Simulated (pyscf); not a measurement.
H₂Si=As–SiH₃ → H₂Si=AsH + silylene (SiH₂) [singlet] (1,1-elimination; singlet surface; As–Si, H–Si broken, As–H formed). Optimised with ωB97X-D3(BJ)/def2-SVP in PySCF. MP2 and CC: frozen core, UHF for open shells. ΔMP2 is the change of the MP2 total energy from the triple- to the quadruple-zeta basis. Energies in kJ/mol from the reactant's lowest minimum found.

| level | barrier | reaction energy |
|---|---|---|
| ωB97X-D3(BJ)/def2-TZVP | 271.5 | +313.6 |
| PBE/def2-TZVP | 208.9 | +280.4 |
| r²SCAN/def2-TZVP | (withheld) | +300.6 |
| PBE0-D3(BJ)/def2-TZVP | 234.4 | +299.1 |
| HF/def2-TZVP | 304.1 | +254.5 |
| CCSD/def2-TZVPP | 253.8 | +266.6 |
| CCSD(T)/def2-TZVPP + ΔMP2(QZVPP) | (withheld) | (withheld) |

Question: What belongs in the gaps?

Answer: 
- r²SCAN/def2-TZVP, barrier: 229.6
- CCSD(T)/def2-TZVPP + ΔMP2(QZVPP), barrier: 241.9
- CCSD(T)/def2-TZVPP + ΔMP2(QZVPP), reaction energy: +278.1

On the reactant side the descent ends in a higher-lying conformation of the same molecule, 5.1 kJ/mol over the lowest minimum found and 266.4 kJ/mol under the saddle at ωB97X-D3(BJ)/def2-TZVP. On the product side the descent ends in an adduct with a H–Si contact, 49.8 kJ/mol under the separated species and 7.6 kJ/mol under the saddle at ωB97X-D3(BJ)/def2-TZVP. At ωB97X-D3(BJ)/def2-TZVP, CCSD, CCSD(T) the saddle lies under the separated products, which points to a path from their complex (located at ωB97X-D3(BJ) alone), and parting the products costs more than the saddle. At PBE, r²SCAN, PBE0-D3(BJ) this geometry lies under the separated products too; these are single points on another level's saddle, and the complex was not computed with them, so they give no reverse barrier from it. What is counted as broken (H–Si) persists as a longer contact in the product adduct; parting that adduct is a step of its own. This is the saddle that the search found; another between the same sides may lie lower. The CCSD(T) − MP2 part came from the unnamed code, without density fitting, on the same reference. The frozen core leaves the outer d or s,p core shells of the metals and heavy elements correlated in the MP2 and CC values, and def2-TZVPP describes them poorly, which can shift differences by a few kcal/mol. Elements up to Kr have no core potential and no relativistic terms here.
